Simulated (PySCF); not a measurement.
PySCF input:

```python
from pyscf import gto, scf, dft

mol = gto.M(
    atom='''
    C     0.00294306    1.39046446    0.00403829
    C     1.20564233    0.69266801    0.00734657
    C     1.20269927   -0.69779645    0.00330827
    C    -0.00294306   -1.39046446   -0.00403829
    C    -1.20564233   -0.69266801   -0.00734657
    C    -1.20269927    0.69779645   -0.00330827
    H     0.00523441    2.47302785    0.00718236
    H     2.14431017    1.23195330    0.01306633
    H     2.13907575   -1.24107455    0.00588397
    H    -0.00523441   -2.47302785   -0.00718236
    H    -2.14431017   -1.23195330   -0.01306633
    H    -2.13907575    1.24107455   -0.00588397
    ''',
    basis='def2-tzvpd',
    charge=0,
    spin=0,
    verbose=4,
)

mf = dft.RKS(mol, xc='tpssh').density_fit(auxbasis='def2-universal-jkfit')
mf.grids.level = 3
mf.conv_tol = 1e-9
mf.max_cycle = 100
mf.max_memory = 1500
mf.kernel()
if not mf.converged:
    mf = mf.newton()
    mf.kernel(mf.make_rdm1())
mf.analyze()
```

What final total energy does it print?

-232.35036 Eh (TPSSh/def2-TZVPD).
